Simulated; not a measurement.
Candidate structures of MgS, relaxed level by level: MgS (P6₃mc, No. 186, 4 atoms in the cell; start mp-1185942; a measured phase of this formula has another space group); MgS (model structure, started from the BN type, Pm-3n, No. 223, 12 atoms in the cell); MgS (model structure, started from the BeO type, P4₂/mnm, No. 136, 8 atoms in the cell); MgS (model structure, started from the HgTe type, Fm-3m, No. 225, 6 atoms in the cell); MgS (model structure, started from the litharge type, P4/mmm, No. 123, 4 atoms in the cell); zinc-blende MgS (metastable phase). Levels: LDA (PAW), r²SCAN+rVV10 (PAW).

**Question.** Rank the structures in energy at 0 K, level by level.

**Answer.** Lowest: LDA, MgS (model structure, started from the HgTe type, Fm-3m, No. 225, 6 atoms in the cell); r²SCAN+rVV10, MgS (model structure, started from the HgTe type, Fm-3m, No. 225, 6 atoms in the cell). Energies above the lowest of these candidates, meV/atom:

```
structure                                                                                                              LDA  r²SCAN+rVV10
---------------------------------------------------------------------------------------------------------------------  ---  ------------
MgS (model structure, started from the HgTe type, Fm-3m, No. 225, 6 atoms in the cell)                                   0             0
MgS (P6₃mc, No. 186, 4 atoms in the cell; start mp-1185942; a measured phase of this formula has another space group)   78            49
zinc-blende MgS (metastable phase)                                                                                      87            58
MgS (model structure, started from the BeO type, P4₂/mnm, No. 136, 8 atoms in the cell)                                111            82
MgS (model structure, started from the BN type, Pm-3n, No. 223, 12 atoms in the cell)                                  186           173
MgS (model structure, started from the litharge type, P4/mmm, No. 123, 4 atoms in the cell)                            486           485
```

All these levels agree on the lowest structure. It is rock salt, the known stable phase of MgS at ambient pressure: the start from the HgTe type relaxed into it.

Started from a measured cell: zinc-blende MgS (metastable phase).

Static-lattice energies; unlike cells have unlike k meshes, which leaves some meV/atom of uncertainty, and other structures than these can lie lower.

Note: the relaxation could not lower the start's symmetry, so the cell can be a saddle point above a distorted one.

A model structure was made by putting elements into a prototype or built by hand; apart from the one that became rock salt, it need not be a known phase, and can be a saddle point held by its symmetry.

A start named mp-… is a Materials Project structure, which need not be a measured phase.
